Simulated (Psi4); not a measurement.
# [B2H5]− (SMILES B[BH3-]): MP2/aug-cc-pVTZ (density fitting, density fitting for correlation, sweep point 9)

What is the vertical ionisation energy of [B2H5]− at MP2/aug-cc-pVTZ (density fitting, density fitting for correlation, sweep point 9)? 

The calculation is run with Psi4 1.11.

37 further runs of the same task are left out: 32 that didn't finish, 5 set aside as unsound or not needed.

### Step 1. The structure to begin with

[B2H5]− has 7 atoms, charge -1, and is taken as a singlet. SMILES: `B[BH3-]`. Geometry: relaxed at GFN2-xTB.

Bond lengths: B1–B2 1.680 Å, B1–H3 1.204 Å, B1–H4 1.203 Å, B2–H5 1.241 Å, B2–H6 1.241 Å, B2–H7 1.240 Å. Angles: B1–B2–H5 110.6°, B1–B2–H6 110.4°, B1–B2–H7 115.9°, B2–B1–H3 126.5°, B2–B1–H4 123.5°, H5–B2–H6 105.3°, H5–B2–H7 107.0°, H6–B2–H7 107.0°, H3–B1–H4 110.0°.

### Step 2. The energy at MP2/aug-cc-pVTZ (density fitting, density fitting for correlation, sweep point 9)

The input, calc.dat:

```
memory 1600 mb

molecule geom {
  -1 1
  B      0.210010    -0.813600     0.474350
  B     -0.119910     0.613520    -0.349380
  H      1.262150    -1.128320     0.968990
  H     -0.606320    -1.678230     0.657480
  H     -0.531530     0.371570    -1.495060
  H     -1.042200     1.230100     0.207460
  H      0.827810     1.404960    -0.463840
  units angstrom
  symmetry c1
}

set globals {
  basis           aug-cc-pVTZ
  puream          true
  scf_type        df
  num_frozen_docc 2
}

energy('mp2')
```

The run is started by

```console
$ psi4 -n 1 calc.dat calc.out
```

calc.out:

```text
[...]
  Running in c1 symmetry.
[...]
  Nuclear repulsion =   26.045679649529131
[...]
  Multiplicity = 1
[...]
  Nalpha       = 8
  Nbeta        = 8
[...]
    Number of basis functions: 207
[...]
   @DF-RHF iter   1:   -52.09355307068465   -8.80920e-01   2.06582e-03 DIIS/ADIIS
[...]
   @DF-RHF iter  10:   -52.23591547696432   -1.30100e-11   3.28629e-09 DIIS
[...]
    Orbital Energies [Eh]
    ---------------------
    Doubly Occupied:
       1A     -7.375760     2A     -7.285968     3A     -0.513418
       4A     -0.414153     5A     -0.284322     6A     -0.201375
       7A     -0.184750     8A     -0.169555
[...]
  @DF-RHF Final Energy:   -52.23591547696432
   => Energetics <=
    Nuclear Repulsion Energy =             26.0456796495291307
    One-Electron Energy =                -123.7045894120848146
    Two-Electron Energy =                  45.4229942855913649
    Total Energy =                        -52.2359154769643155
[...]
 Multipole Moments:
 ------------------------------------------------------------------------------------
     Multipole            Electronic (a.u.)      Nuclear  (a.u.)        Total (a.u.)
 ------------------------------------------------------------------------------------
 L = 1.  Multiply by 2.5417464519 to convert [e a0] to [Debye]
 Dipole X            :          0.4753672           -0.2629686            0.2123986
 Dipole Y            :         -1.5046547            0.5839781           -0.9206766
 Dipole Z            :          0.8940175           -0.3647528            0.5292647
 Magnitude           :                                                    1.0829957
[...]
```

Wall time 10 s (1 thread of AMD EPYC 7R43 (Zen 3), shared host); peak memory 0.38 GiB.

### Step 3. Doublet neutral B2H5, same level

The input, job.inp:

```
memory 1600 mb

molecule {
  0 2
  B      0.210010    -0.813600     0.474350
  B     -0.119910     0.613520    -0.349380
  H      1.262150    -1.128320     0.968990
  H     -0.606320    -1.678230     0.657480
  H     -0.531530     0.371570    -1.495060
  H     -1.042200     1.230100     0.207460
  H      0.827810     1.404960    -0.463840
  symmetry c1
}

set globals {
  basis aug-cc-pVTZ
  reference uhf
  puream true
  scf_type df
  num_frozen_docc 2
  maxiter 100
  soscf true
  soscf_start_convergence 0.001
}

energy_value, wavefunction = energy('mp2', return_wfn=True)
```

The run is started by

```console
$ psi4 -n 1 job.inp job.out
```

job.out:

```text
[...]
  Running in c1 symmetry.
[...]
  Nuclear repulsion =   26.045679649529131
[...]
  Multiplicity = 2
[...]
  Nalpha       = 8
  Nbeta        = 7
[...]
    Number of basis functions: 207
[...]
   @DF-UHF iter   1:   -51.98042454290827   -7.67791e-01   1.56790e-03 DIIS/ADIIS
[...]
   @DF-UHF iter  22:   -52.12965696874913   -4.64269e-11   5.18818e-09 SOSCF, nmicro=conv
[...]
   @S^2 Observed:                7.580677477E-01
[...]
    Orbital Energies [Eh]
    ---------------------
    Alpha Occupied:
       1A     -7.702528     2A     -7.580012     3A     -0.830896
       4A     -0.680398     5A     -0.550801     6A     -0.514055
       7A     -0.466131     8A     -0.438434
    Alpha Virtual:
       9A      0.021668    10A      0.026807    11A      0.038715
      12A      0.044177    13A      0.054722    14A      0.058475
      15A      0.061702    16A      0.070265    17A      0.075002
      18A      0.082724    19A      0.098645    20A      0.099490
      21A      0.123041    22A      0.145415    23A      0.175329
      24A      0.177532    25A      0.178566    26A      0.194339
[...]
  @DF-UHF Final Energy:   -52.12965696874913
   => Energetics <=
    Nuclear Repulsion Energy =             26.0456796495291307
    One-Electron Energy =                -119.5401146787575328
    Two-Electron Energy =                  41.3647780604792672
    Total Energy =                        -52.1296569687491314
  UHF NO Occupations:
  HONO-2 :    6  A 1.9991634
  HONO-1 :    7  A 1.9974675
[...]
 Multipole Moments:
 ------------------------------------------------------------------------------------
     Multipole            Electronic (a.u.)      Nuclear  (a.u.)        Total (a.u.)
 ------------------------------------------------------------------------------------
 L = 1.  Multiply by 2.5417464519 to convert [e a0] to [Debye]
 Dipole X            :          0.3858191           -0.2629686            0.1228505
 Dipole Y            :         -1.3030817            0.5839781           -0.7191036
 Dipole Z            :          0.7669657           -0.3647528            0.4022129
 Magnitude           :                                                    0.8330530
[...]
```

It took 69 s on 1 thread of AMD EPYC 7R43 (Zen 3), shared host; peak memory 0.38 GiB.

### Step 4. Outcome

At MP2/aug-cc-pVTZ (density fitting, density fitting for correlation, sweep point 9), 2 core orbitals frozen:

| quantity | value |
| --- | --- |
| singlet [B2H5]−: total energy | -52.49976 Eh |
| singlet [B2H5]−: HOMO energy (Hartree–Fock orbitals) | -4.61 eV |
| singlet [B2H5]−: LUMO energy (Hartree–Fock orbitals) | 3.41 eV |
| singlet [B2H5]−: HOMO–LUMO gap (to an unbound level, set by the basis) | 8.03 eV |
| singlet [B2H5]−: correlation energy (2 core orbitals frozen) | -263.8 mEh |
| doublet neutral B2H5: total energy | -52.35597 Eh |
| doublet neutral B2H5: HOMO energy (Hartree–Fock orbitals) (highest over α and β) | -11.64 eV |
| doublet neutral B2H5: LUMO energy (Hartree–Fock orbitals) (lowest over α and β) | -1.35 eV |
| doublet neutral B2H5: correlation energy (2 core orbitals frozen) | -226.3 mEh |
| doublet neutral B2H5: ⟨S²⟩ of the reference determinant | 0.758 |
| vertical detachment energy (to the doublet neutral) | 3.913 eV |

In words: Removing an electron at fixed nuclei costs 3.91 eV (90 kcal/mol).
